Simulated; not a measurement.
# CHN3: the cost of one run

Program: an electronic-structure code, Gaussian basis. These are calculated values, not measurements.

Levels: PBE-D4, revPBE-D4, BLYP-D4, r2SCAN-D4, B97M-V, PBE0-D4, B3LYP-D4, HSE06-D4, wB97X-V, wB97M-V, B2PLYP, Hartree-Fock, MP2, CCSD, CCSD(T). 

Correlated methods freeze the cores. B3LYP uses VWN-RPA correlation. B2PLYP carries no dispersion term here.

176 further runs of the same task are left out: 176 set aside as unsound or not needed.

### Step 1. Starting geometry

The pair, from a GFN2-xTB docking trial: 5 atoms, charge 0, spin multiplicity 1.

Atoms are counted from 1 here; the program's logs count them from 0.

Bond lengths: C1–N2 1.138 Å, C1–H3 1.057 Å, N4–N5 1.098 Å. Angles: N2–C1–H3 179.9°.

As a file:

```mol
CHN3
  3D, bonds by distance, orders not assigned

  5  3  0  0  0  0  0  0  0  0999 V2000
   -0.0000    0.0049   -1.4114 C   0  0
   -0.8318   -0.6845   -1.7678 N   0  0
    0.7737    0.6440   -1.0781 H   0  0
    0.0396    0.1757    1.6031 N   0  0
    0.0184   -0.1401    2.6542 N   0  0
  1  2  8  0
  1  3  8  0
  4  5  8  0
M  END
```

Atoms 1 to 3 are fragment A (CHN), the rest fragment B (N₂).

### Step 2. A first relaxation in a small basis

pre/in.yaml reads:

```yaml
crystal:
  periodic: [false, false, false]
  atoms:
    - {symbol: C, position_ang: [-0.000000, 0.004900, -1.411400]}
    - {symbol: N, position_ang: [-0.831800, -0.684500, -1.767800]}
    - {symbol: H, position_ang: [0.773700, 0.644000, -1.078100]}
    - {symbol: N, position_ang: [0.039600, 0.175700, 1.603100]}
    - {symbol: N, position_ang: [0.018400, -0.140100, 2.654200]}
basis:
  gaussian: {orbitals: def2-SVP}
hamiltonian: {xc: pbe, dispersion: d4}
relax: {f_tol: 0.03, max_steps: 250}
```

On the command line:

```
$ dft run in.yaml --threads 2 --pin off --events-out ev --progress --plain --max-ram 5222MiB
```

**Question.** How long does this run take on 2 threads of Intel Xeon 6975P-C, shared host?

About 8 s.
